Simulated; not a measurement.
**Molecular dynamics of C$_{2}$H$_{7}$B**

input.yaml

```yaml
crystal:
  periodic: [false, false, false]
  atoms:
    - { symbol: C, position_ang: [-0.94834, 0.833175, -0.589292] }
    - { symbol: B, position_ang: [0.103867, -0.331489, -0.455751] }
    - { symbol: C, position_ang: [0.907381, -0.650229, 0.86114] }
    - { symbol: H, position_ang: [-1.914763, 0.423789, -0.870143] }
    - { symbol: H, position_ang: [-0.655757, 1.504347, -1.391871] }
    - { symbol: H, position_ang: [-1.076363, 1.417548, 0.313523] }
    - { symbol: H, position_ang: [0.300997, -0.998554, -1.390245] }
    - { symbol: H, position_ang: [0.729603, -1.678374, 1.163446] }
    - { symbol: H, position_ang: [0.663123, -0.002938, 1.694395] }
    - { symbol: H, position_ang: [1.973452, -0.568476, 0.667698] }
basis:
  gaussian: { orbitals: STO-3G }
hamiltonian:
  xc: hf
md:
  timestep: 1.0
  n_steps: 250
  ensemble: nvt_nose_hoover
  temperature: 400.0
  initial_velocities: maxwell_boltzmann
  seed: 716546
  nose_hoover: { tau: 50.0, chain_length: 5 }
```

Launched with:

```bash
$ dft run input.yaml --threads 1 --pin off --max-ram 2048MiB --backend cpu --events-out ev --progress --plain --runs-dir out
```

It starts from a relaxed structure.

Output, in part (one step line in 5, the closing report, with atoms numbered from 0):

```
md step     0: t =     0.00 fs  T =   400.0 K  F+E_penalty+E_count = -2809.96614338 eV  E_kin = 0.413632 eV  conserved = -2809.55251139 eV  (21 SCF iters)
md step     5: t =     5.00 fs  T =   189.6 K  F+E_penalty+E_count = -2809.74334544 eV  E_kin = 0.196085 eV  conserved = -2809.54773271 eV  (22 SCF iters)
md step    10: t =    10.00 fs  T =   266.0 K  F+E_penalty+E_count = -2809.82110200 eV  E_kin = 0.275096 eV  conserved = -2809.54893642 eV  (23 SCF iters)
md step    15: t =    15.00 fs  T =   275.4 K  F+E_penalty+E_count = -2809.82249274 eV  E_kin = 0.284747 eV  conserved = -2809.54624400 eV  (22 SCF iters)
md step    20: t =    20.00 fs  T =   194.3 K  F+E_penalty+E_count = -2809.73056395 eV  E_kin = 0.200901 eV  conserved = -2809.54531090 eV  (22 SCF iters)
md step    25: t =    25.00 fs  T =   258.7 K  F+E_penalty+E_count = -2809.79036254 eV  E_kin = 0.267472 eV  conserved = -2809.54618139 eV  (23 SCF iters)
md step    30: t =    30.00 fs  T =   256.5 K  F+E_penalty+E_count = -2809.77429392 eV  E_kin = 0.265220 eV  conserved = -2809.54673000 eV  (23 SCF iters)
md step    35: t =    35.00 fs  T =   258.9 K  F+E_penalty+E_count = -2809.76511847 eV  E_kin = 0.267677 eV  conserved = -2809.54765996 eV  (24 SCF iters)
md step    40: t =    40.00 fs  T =   301.0 K  F+E_penalty+E_count = -2809.78812839 eV  E_kin = 0.311282 eV  conserved = -2809.54621968 eV  (23 SCF iters)
md step    45: t =    45.00 fs  T =   354.4 K  F+E_penalty+E_count = -2809.81965271 eV  E_kin = 0.366497 eV  conserved = -2809.54693988 eV  (23 SCF iters)
md step    50: t =    50.00 fs  T =   211.2 K  F+E_penalty+E_count = -2809.64629359 eV  E_kin = 0.218417 eV  conserved = -2809.54257051 eV  (22 SCF iters)
md step    55: t =    55.00 fs  T =   369.8 K  F+E_penalty+E_count = -2809.78723213 eV  E_kin = 0.382397 eV  conserved = -2809.54493098 eV  (40 SCF iters)
md step    60: t =    60.00 fs  T =   224.9 K  F+E_penalty+E_count = -2809.61008953 eV  E_kin = 0.232605 eV  conserved = -2809.54208799 eV  (23 SCF iters)
md step    65: t =    65.00 fs  T =   320.3 K  F+E_penalty+E_count = -2809.68958366 eV  E_kin = 0.331243 eV  conserved = -2809.54490686 eV  (24 SCF iters)
md step    70: t =    70.00 fs  T =   408.7 K  F+E_penalty+E_count = -2809.75649214 eV  E_kin = 0.422621 eV  conserved = -2809.54583946 eV  (23 SCF iters)
md step    75: t =    75.00 fs  T =   343.3 K  F+E_penalty+E_count = -2809.66386055 eV  E_kin = 0.355018 eV  conserved = -2809.54485716 eV  (24 SCF iters)
md step    80: t =    80.00 fs  T =   435.3 K  F+E_penalty+E_count = -2809.74197278 eV  E_kin = 0.450155 eV  conserved = -2809.54506658 eV  (22 SCF iters)
md step    85: t =    85.00 fs  T =   411.7 K  F+E_penalty+E_count = -2809.69582702 eV  E_kin = 0.425700 eV  conserved = -2809.54099237 eV  (23 SCF iters)
md step    90: t =    90.00 fs  T =   438.4 K  F+E_penalty+E_count = -2809.71305930 eV  E_kin = 0.453365 eV  conserved = -2809.54206878 eV  (40 SCF iters)
md step    95: t =    95.00 fs  T =   335.9 K  F+E_penalty+E_count = -2809.59691565 eV  E_kin = 0.347358 eV  conserved = -2809.53955401 eV  (23 SCF iters)
md step   100: t =   100.00 fs  T =   446.6 K  F+E_penalty+E_count = -2809.71053805 eV  E_kin = 0.461842 eV  conserved = -2809.54505120 eV  (23 SCF iters)
md step   105: t =   105.00 fs  T =   252.5 K  F+E_penalty+E_count = -2809.50284859 eV  E_kin = 0.261146 eV  conserved = -2809.54190822 eV  (23 SCF iters)
md step   110: t =   110.00 fs  T =   446.1 K  F+E_penalty+E_count = -2809.70241618 eV  E_kin = 0.461303 eV  conserved = -2809.54683558 eV  (23 SCF iters)
md step   115: t =   115.00 fs  T =   357.7 K  F+E_penalty+E_count = -2809.60160338 eV  E_kin = 0.369887 eV  conserved = -2809.54224069 eV  (23 SCF iters)
md step   120: t =   120.00 fs  T =   461.0 K  F+E_penalty+E_count = -2809.70196990 eV  E_kin = 0.476690 eV  conserved = -2809.54142913 eV  (22 SCF iters)
md step   125: t =   125.00 fs  T =   467.7 K  F+E_penalty+E_count = -2809.70494953 eV  E_kin = 0.483610 eV  conserved = -2809.54124829 eV  (43 SCF iters)
md step   130: t =   130.00 fs  T =   375.9 K  F+E_penalty+E_count = -2809.60663780 eV  E_kin = 0.388737 eV  conserved = -2809.53962959 eV  (22 SCF iters)
md step   135: t =   135.00 fs  T =   486.1 K  F+E_penalty+E_count = -2809.72616318 eV  E_kin = 0.502659 eV  conserved = -2809.54624630 eV  (22 SCF iters)
md step   140: t =   140.00 fs  T =   315.0 K  F+E_penalty+E_count = -2809.54696665 eV  E_kin = 0.325767 eV  conserved = -2809.54398645 eV  (23 SCF iters)
md step   145: t =   145.00 fs  T =   380.8 K  F+E_penalty+E_count = -2809.61753042 eV  E_kin = 0.393801 eV  conserved = -2809.54752397 eV  (23 SCF iters)
md step   150: t =   150.00 fs  T =   313.0 K  F+E_penalty+E_count = -2809.53997046 eV  E_kin = 0.323683 eV  conserved = -2809.54199519 eV  (24 SCF iters)
md step   155: t =   155.00 fs  T =   473.5 K  F+E_penalty+E_count = -2809.70305157 eV  E_kin = 0.489622 eV  conserved = -2809.54286152 eV  (24 SCF iters)
md step   160: t =   160.00 fs  T =   354.0 K  F+E_penalty+E_count = -2809.57165090 eV  E_kin = 0.366063 eV  conserved = -2809.53734576 eV  (24 SCF iters)
md step   165: t =   165.00 fs  T =   447.5 K  F+E_penalty+E_count = -2809.66921339 eV  E_kin = 0.462714 eV  conserved = -2809.54039776 eV  (23 SCF iters)
md step   170: t =   170.00 fs  T =   456.3 K  F+E_penalty+E_count = -2809.67968371 eV  E_kin = 0.471825 eV  conserved = -2809.54226964 eV  (22 SCF iters)
md step   175: t =   175.00 fs  T =   365.1 K  F+E_penalty+E_count = -2809.58714334 eV  E_kin = 0.377543 eV  conserved = -2809.54303932 eV  (23 SCF iters)
md step   180: t =   180.00 fs  T =   414.2 K  F+E_penalty+E_count = -2809.64216014 eV  E_kin = 0.428299 eV  conserved = -2809.54670096 eV  (23 SCF iters)
md step   185: t =   185.00 fs  T =   318.8 K  F+E_penalty+E_count = -2809.54154043 eV  E_kin = 0.329641 eV  conserved = -2809.54432906 eV  (24 SCF iters)
md step   190: t =   190.00 fs  T =   380.8 K  F+E_penalty+E_count = -2809.60705029 eV  E_kin = 0.393784 eV  conserved = -2809.54633770 eV  (24 SCF iters)
md step   195: t =   195.00 fs  T =   342.3 K  F+E_penalty+E_count = -2809.56154743 eV  E_kin = 0.354014 eV  conserved = -2809.54222429 eV  (23 SCF iters)
md step   200: t =   200.00 fs  T =   477.1 K  F+E_penalty+E_count = -2809.70265473 eV  E_kin = 0.493394 eV  conserved = -2809.54675216 eV  (22 SCF iters)
md step   205: t =   205.00 fs  T =   392.2 K  F+E_penalty+E_count = -2809.60965445 eV  E_kin = 0.405581 eV  conserved = -2809.54372812 eV  (24 SCF iters)
md step   210: t =   210.00 fs  T =   579.5 K  F+E_penalty+E_count = -2809.80541364 eV  E_kin = 0.599252 eV  conserved = -2809.54849318 eV  (23 SCF iters)
md step   215: t =   215.00 fs  T =   425.9 K  F+E_penalty+E_count = -2809.64504404 eV  E_kin = 0.440411 eV  conserved = -2809.54682202 eV  (24 SCF iters)
md step   220: t =   220.00 fs  T =   395.4 K  F+E_penalty+E_count = -2809.61262083 eV  E_kin = 0.408881 eV  conserved = -2809.54507652 eV  (23 SCF iters)
md step   225: t =   225.00 fs  T =   386.2 K  F+E_penalty+E_count = -2809.60107149 eV  E_kin = 0.399367 eV  conserved = -2809.54220998 eV  (23 SCF iters)
md step   230: t =   230.00 fs  T =   231.7 K  F+E_penalty+E_count = -2809.43788360 eV  E_kin = 0.239562 eV  conserved = -2809.53817086 eV  (23 SCF iters)
md step   235: t =   235.00 fs  T =   373.5 K  F+E_penalty+E_count = -2809.58647419 eV  E_kin = 0.386239 eV  conserved = -2809.54113134 eV  (23 SCF iters)
md step   240: t =   240.00 fs  T =   373.9 K  F+E_penalty+E_count = -2809.58483414 eV  E_kin = 0.386605 eV  conserved = -2809.54135493 eV  (23 SCF iters)
md step   245: t =   245.00 fs  T =   573.0 K  F+E_penalty+E_count = -2809.79765224 eV  E_kin = 0.592515 eV  conserved = -2809.55077723 eV  (23 SCF iters)
md step   250: t =   250.00 fs  T =   495.8 K  F+E_penalty+E_count = -2809.71646320 eV  E_kin = 0.512670 eV  conserved = -2809.54992015 eV  (41 SCF iters)
Total energy: -2809.71646320 eV, -103.2551755285 hartree
Atom 0 at    -0.964356     0.816695    -0.532502 Å, force    -1.638558    -0.172682    -1.061978 eV/Å
Atom 1 at    -0.245311    -0.482053    -0.120275 Å, force     0.961106    -0.399178     1.600814 eV/Å
Atom 2 at     1.212423    -0.516955     0.537626 Å, force    -0.571555     0.813494     0.188571 eV/Å
Atom 3 at    -2.049570     0.640651    -0.530149 Å, force     0.580126     0.451776     0.414534 eV/Å
Atom 4 at    -0.755250     0.941678    -1.599016 Å, force     0.363058     0.617211     0.331470 eV/Å
Atom 5 at    -0.716853     1.693393     0.054845 Å, force     0.087120     0.075124    -0.408591 eV/Å
Atom 6 at    -0.832714    -1.472039    -0.220486 Å, force     0.081279    -0.396068    -0.342764 eV/Å
Atom 7 at     1.462059     0.389303     1.105708 Å, force    -0.426489    -0.293720    -0.429584 eV/Å
Atom 8 at     1.925613    -0.527946    -0.301120 Å, force    -0.030311    -0.819355     0.783043 eV/Å
Atom 9 at     1.287726    -1.344705     1.257503 Å, force     0.594225     0.123399    -1.075515 eV/Å
Dipole moment:     0.023094     0.047553    -0.059125 e Å
```

All steps were run. The conserved energy stayed within 1.6 meV per atom of its start (net change 0.26 meV per atom), so the integration is sound. A run of 0.25 ps of so small a system gives no equilibrium averages. Limits of this set-up: minimal basis.

The same pairs are bonded in the first frame and the last. Pairs count as bonded within 1.25 times the sum of covalent radii (0.12 Å more for H–H).

Last frame:

```xyz
10
Properties=species:S:1:pos:R:3
C -0.964 0.817 -0.532
B -0.245 -0.482 -0.120
C 1.212 -0.517 0.538
H -2.050 0.641 -0.530
H -0.755 0.942 -1.599
H -0.717 1.693 0.055
H -0.833 -1.472 -0.221
H 1.462 0.389 1.106
H 1.926 -0.528 -0.301
H 1.288 -1.345 1.258
```

Run time: 100 s on 1 thread of Intel(R) Xeon(R) Processor @ 2.70GHz, on a shared host, peak memory 0.077 GiB.
